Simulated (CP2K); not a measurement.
# triplet C3H6O2: levels of theory compared

We compute a comparison of 3 runs (UHF/STO-3G, DFTB2, PM3) of triplet C3H6O2. 

The calculation is run with CP2K 2026.2.

4 further runs of the same task are left out: 2 that didn't finish, 2 set aside as unsound or not needed.

**1. Starting point**

The species is C3H6O2 (11 atoms), meant as a triplet with charge 0. As SMILES of the parent species, `CCOC=O`. The shape is that of a PBE0-D4/def2-TZVP optimisation. This is one conformer, not always the lowest. That shape belongs to the parent species and isn't relaxed for this state.

Bond lengths: C1–C2 1.508 Å, C2–O3 1.438 Å, O3–C4 1.329 Å, C4–O5 1.197 Å, C1–H6 1.092 Å, C1–H7 1.091 Å, C1–H8 1.092 Å, C2–H9 1.091 Å, C2–H10 1.090 Å, C4–H11 1.100 Å. Some angles: C1–C2–O3 111.3°, C2–O3–C4 116.4°, O3–C4–O5 126.3°, C1–C2–H9 111.3°, C1–C2–H10 111.5°, O3–C2–H9 108.7°, O3–C2–H10 104.4°, C2–C1–H6 109.6°, C2–C1–H7 110.8°, C2–C1–H8 110.9°.

**2. The energy at UHF/STO-3G (run 1)**

Input file gas.inp:

```
&GLOBAL
    PROJECT gas
    RUN_TYPE ENERGY
    PRINT_LEVEL MEDIUM
&END

&FORCE_EVAL
    METHOD QUICKSTEP
    &DFT
        BASIS_SET_FILE_NAME ./sto_3g.basis
        POTENTIAL_FILE_NAME POTENTIAL
        MULTIPLICITY 3
        SPIN_POLARIZED T
        ! Quickstep
        &QS
            METHOD GAPW
            EPS_DEFAULT 1.0E-10
        &END
        ! plane-wave cutoff in Ry
        &MGRID
            CUTOFF 280
            REL_CUTOFF 50
            NGRIDS 4
        &END
        ! no periodic images
        &POISSON
            PERIODIC NONE
            POISSON_SOLVER MULTIPOLE
        &END
        &SCF
            SCF_GUESS ATOMIC
            EPS_SCF 1.0E-07
            MAX_SCF 150
            ADDED_MOS 3
            &DIAGONALIZATION
                ALGORITHM STANDARD
            &END
            &MIXING
                METHOD DIRECT_P_MIXING
                ALPHA 0.4
            &END
        &END
        ! exchange and correlation
        &XC
            &XC_FUNCTIONAL NONE
            &END
            &HF
                FRACTION 1
                &SCREENING
                    EPS_SCHWARZ 1.0E-10
                &END
                &MEMORY
                    MAX_MEMORY 1050
                &END
            &END
        &END
        &PRINT
            &MOMENTS
                PERIODIC F
                REFERENCE COM
                MAX_MOMENT 1
            &END
            &MO ON
                ENERGIES T
                OCCUPATION_NUMBERS T
                NDIGITS 6
                &EACH
                    QS_SCF 0
                &END
                ADD_LAST NUMERIC
            &END
            &LOWDIN ON
            &END
            &HIRSHFELD OFF
            &END
        &END
    &END
    ! atoms, cell and kinds
    &SUBSYS
        ! vacuum box
        &CELL
            ABC 9.6 10.1 12
            PERIODIC NONE
        &END
        &COORD
            C      4.572400     4.452250     7.491900
            C      5.032700     5.641250     6.685700
            O      4.381200     5.688650     5.404500
            C      4.929200     4.962350     4.435400
            O      5.910200     4.282950     4.526500
            H      5.028500     4.482550     8.484100
            H      4.867200     3.519250     7.010100
            H      3.487600     4.461850     7.613800
            H      6.112400     5.619450     6.529500
            H      4.757200     6.580750     7.165300
            H      4.337700     5.084250     3.515900
        &END
        &KIND C
            BASIS_SET STO-3G
            POTENTIAL ALL
            LEBEDEV_GRID 194
            RADIAL_GRID 100
        &END
        &KIND O
            BASIS_SET STO-3G
            POTENTIAL ALL
            LEBEDEV_GRID 194
            RADIAL_GRID 100
        &END
        &KIND H
            BASIS_SET STO-3G
            POTENTIAL ALL
            LEBEDEV_GRID 194
            RADIAL_GRID 100
        &END
    &END
&END
```

Launch:

```sh
$ OMP_NUM_THREADS=1 cp2k.psmp -i gas.inp > gas.out 2>&1
```

Output:

```text
CP2K| version string:                                       CP2K version 2026.2
[...]
 GLOBAL| Method name                                                        CP2K
[...]
 GLOBAL| Run type                                                         ENERGY
[...]
 DFT| Spin unrestricted (spin-polarized) Kohn-Sham calculation               UKS
 DFT| Multiplicity                                                             3
[...]
 DFT| Charge                                                                   0
[...]
 QS| Method:                                                                GAPW
[...]
 QS| Density cutoff [a.u.]:                                                140.0
[...]
 QS| Relative density cutoff [a.u.]:                                        25.0
[...]
                             - Atoms:                                         11
[...]
                             - Spherical basis functions:                     31
[...]
 Number of electrons:                                                         21
[...]
     1 P_Mix/Diag. 0.40E+00    0.8     0.70156123      -262.9988781951 -2.63E+02
[...]
    37 DIIS/Diag.  0.21E-06    0.5     0.00000007      -263.2518926690 -2.27E-13
  *** SCF run converged in    37 steps ***
[...]
  Overlap energy of the core charge distribution:               0.00000775204636
  Self energy of the core charge distribution:               -241.62132406610706
  Core Hamiltonian energy:                                    -28.62389676409007
  Hartree energy:                                              79.14411441704610
  Exchange-correlation energy:                                  0.00000000000000
  Hartree-Fock Exchange energy:                               -34.49216794090463
[...]
  Ideal and single determinant S**2 :                    2.000000       2.004451
[...]
  Dipole moment [Debye]
    X=  0.2814036E+00 Y= -0.1160310E+00 Z=  0.7030293E+00  Total=      0.7660948
 ENERGY| Total FORCE_EVAL ( QS ) energy [hartree]           -263.251892668960295
[...]
```

It took 20 s on 1 thread of Arm Neoverse V1, shared host; peak memory 0.62 GiB.

**3. A single-point energy at DFTB2 (run 2)**

Input file run.inp:

```
&GLOBAL
  PROJECT_NAME run
  RUN_TYPE ENERGY
  PRINT_LEVEL MEDIUM
&END GLOBAL
&FORCE_EVAL
  METHOD Quickstep
  &DFT
    MULTIPLICITY 3
    UKS T
    &QS
      METHOD DFTB
      EPS_DEFAULT 1.0E-10
      &DFTB
        SELF_CONSISTENT T
        &PARAMETER
          PARAM_FILE_PATH DFTB/scc
          PARAM_FILE_NAME scc_parameter
          UFF_FORCE_FIELD uff_table
        &END PARAMETER
      &END DFTB
    &END QS
    &POISSON
      PERIODIC NONE
      POISSON_SOLVER ANALYTIC
    &END POISSON
    &SCF
      SCF_GUESS ATOMIC
      EPS_SCF 1.0E-06
      MAX_SCF 50
      &OT
        MINIMIZER DIIS
        PRECONDITIONER FULL_ALL
      &END OT
      &OUTER_SCF
        EPS_SCF 1.0E-06
        MAX_SCF 8
      &END OUTER_SCF
    &END SCF
    &PRINT
      &MOMENTS
        PERIODIC F
        REFERENCE COM
        MAX_MOMENT 1
      &END MOMENTS
      &MO_CUBES
        NLUMO 5
        NHOMO -1
        WRITE_CUBE F
      &END MO_CUBES
      &HIRSHFELD OFF
      &END HIRSHFELD
    &END PRINT
  &END DFT
  &SUBSYS
    &CELL
      ABC 12.6 13.1 15
      PERIODIC NONE
    &END CELL
    &COORD
      C     -0.299500    -0.524900     1.232400
      C      0.160800     0.664100     0.426200
      O     -0.490700     0.711500    -0.855000
      C      0.057300    -0.014800    -1.824100
      O      1.038300    -0.694200    -1.733000
      H      0.156600    -0.494600     2.224600
      H     -0.004700    -1.457900     0.750600
      H     -1.384300    -0.515300     1.354300
      H      1.240500     0.642300     0.270000
      H     -0.114700     1.603600     0.905800
      H     -0.534200     0.107100    -2.743600
    &END COORD
    &TOPOLOGY
      &CENTER_COORDINATES
      &END CENTER_COORDINATES
    &END TOPOLOGY
  &END SUBSYS
&END FORCE_EVAL
```

Launch:

```sh
$ OMP_NUM_THREADS=1 cp2k.psmp -i run.inp > run.out 2>&1
```

Output:

```text
CP2K| version string:                                       CP2K version 2026.2
[...]
 GLOBAL| Method name                                                        CP2K
[...]
 GLOBAL| Run type                                                         ENERGY
[...]
                             - Atoms:                                         11
[...]
                             - Spherical basis functions:                     26
[...]
 Number of electrons:                                                         16
[...]
     1 OT DIIS     0.15E+00    0.0     0.18190383       -10.8301479771 -1.08E+01
[...]
     5 OT DIIS     0.15E+00    0.0     0.00000014       -13.8137515876 -1.63E-09
  *** SCF run converged in     5 steps ***
[...]
 TB_DIPOLE| Moment [Debye]         -0.46878452       0.47205874       0.93573039
 TB_DIPOLE| Derivative [a.u.]       0.00000000       0.00000000       0.00000000
 *** WARNING in qs_scf_post_tb.F:608 :: Printing of MO cube files not ***
 *** implemented for TB methods.                                      ***
 ENERGY| Total FORCE_EVAL ( QS ) energy [hartree]            -13.813751587591911
[...]
```

Wall time 1.2 s (1 thread of Arm Neoverse V1, shared host).

**4. A single-point energy at PM3 (run 3)**

Input file job.inp:

```
&GLOBAL
 PROJECT job
 RUN_TYPE ENERGY
 PRINT_LEVEL MEDIUM
&END GLOBAL
&FORCE_EVAL
 METHOD QS
 &DFT
  CHARGE 0
  MULTIPLICITY 3
  UKS T
  &QS
   METHOD PM3
   EPS_DEFAULT 1.0E-10
   &SE
    &COULOMB
     CUTOFF [angstrom] 50
     RC_RANGE [angstrom] 0
    &END COULOMB
    &EXCHANGE
     CUTOFF [angstrom] 50
     RC_RANGE [angstrom] 0
    &END EXCHANGE
   &END SE
  &END QS
  &POISSON
   PERIODIC NONE
   POISSON_SOLVER ANALYTIC
  &END POISSON
  &SCF
   SCF_GUESS ATOMIC
   EPS_SCF 1.0E-06
   MAX_SCF 40
   &OT ON
    MINIMIZER CG
    PRECONDITIONER FULL_SINGLE_INVERSE
   &END OT
   &OUTER_SCF
    EPS_SCF 1.0E-06
    MAX_SCF 10
   &END OUTER_SCF
  &END SCF
  &PRINT
   &MOMENTS
    PERIODIC F
    REFERENCE COM
    MAX_MOMENT 1
   &END MOMENTS
   &MO_CUBES
    NLUMO 3
    NHOMO -1
    WRITE_CUBE F
   &END MO_CUBES
   &HIRSHFELD OFF
   &END HIRSHFELD
  &END PRINT
 &END DFT
 &SUBSYS
  &CELL
   ABC [angstrom] 18.6 19.1 21
   PERIODIC NONE
  &END CELL
  &COORD
   C     -0.299500    -0.524900     1.232400
   C      0.160800     0.664100     0.426200
   O     -0.490700     0.711500    -0.855000
   C      0.057300    -0.014800    -1.824100
   O      1.038300    -0.694200    -1.733000
   H      0.156600    -0.494600     2.224600
   H     -0.004700    -1.457900     0.750600
   H     -1.384300    -0.515300     1.354300
   H      1.240500     0.642300     0.270000
   H     -0.114700     1.603600     0.905800
   H     -0.534200     0.107100    -2.743600
  &END COORD
  &TOPOLOGY
   &CENTER_COORDINATES
   &END CENTER_COORDINATES
  &END TOPOLOGY
 &END SUBSYS
&END FORCE_EVAL
```

Launch:

```sh
$ OMP_NUM_THREADS=1 cp2k.psmp job.inp > job.out
```

Output:

```text
CP2K| version string:                                       CP2K version 2026.2
[...]
 GLOBAL| Method name                                                        CP2K
[...]
 GLOBAL| Run type                                                         ENERGY
[...]
                             - Atoms:                                         11
[...]
                             - Spherical basis functions:                     26
[...]
 Number of electrons:                                                         16
[...]
     1 OT CG       0.80E-01    0.0     0.15393816       -31.8520287901 -3.19E+01
[...]
    19 OT CG       0.61E+00    0.0     0.00000093       -37.9377450551 -4.36E-10
  *** SCF run converged in    19 steps ***
  Core-core repulsion energy [eV]:                           2393.10564675075693
  Core Hamiltonian energy [eV]:                             -1620.30876553170719
  Two-electron integral energy [eV]:                        -3610.27084913043154
  Electronic energy [eV]:                                   -3425.44419009692274
  Total energy [eV]:                                        -1032.33854334616581
  Atomic reference energy [eV]:                              1031.76714679898009
  Heat of formation [kcal/mol]:                               -13.17671845134537
[...]
 SE_DIPOLE| Moment [Debye]          0.05422710      -0.10466245      -0.53732439
 SE_DIPOLE| Derivative [a.u.]       0.00000000       0.00000000       0.00000000
 *** WARNING in qs_scf_post_se.F:140 :: Printing of MO cube files not ***
 *** implemented for Semi-Empirical method.                           ***
 ENERGY| Total FORCE_EVAL ( QS ) energy [hartree]            -37.937745055087845
[...]
```

It took 1.5 s on 1 thread of Arm Neoverse V1, shared host.

**5. The series**

| run | level | scheme | SCF convergence threshold | energy (Eh) | dipole moment (D) | wall time |
| --- | --- | --- | --- | --- | --- | --- |
| 1 | UHF/STO-3G | GAPW | 1e-07 | -263.251893 | 0.77 | 20 s |
| 2 | DFTB2 | – | 1e-06 | -13.813752 | 1.15 | 1.2 s |
| 3 | PM3 | – | 1e-06 | -37.937745 | 0.55 | 1.5 s |

**6. Outcome**

```
                quantity           value
     run 3: total energy    -37.93775 Eh
    run 3: dipole moment          0.55 D
run 3: heat of formation  -13.2 kcal/mol
```

What this shows: The dipole moment (its size) runs from 0.55 D (PM3) to 1.15 D (DFTB2). Some of these are taken from atomic charges alone. In run 1 the basis is minimal, so the values are rough. Force-field and semi-empirical energies have zeros of their own, so their totals don't compare. All runs together took 22 s, the longest 20 s.
